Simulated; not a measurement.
# Polycrystal shear modulus of rock-salt NaI at several levels of theory

No measured value is used here.

| level (code) | value (GPa) | cell (Å³/atom) |
|---|---|---|
| LDA | 10.8 | 30.66 |
| PBE | 8.4 | 34.80 |
| PBEsol | 9.2 | 32.82 |
| r²SCAN | 10.1 | 33.71 |
| HSE06 | 9.0 | 34.14 |
| PBE0 | 9.1 | 34.05 |

Each level is taken at its own relaxed cell. Cutoffs differ between the levels. The program's density-functional and Hartree–Fock values are scalar-relativistic unless marked +SOC, with PAW data made under PBE.

The program is a first-principles code.
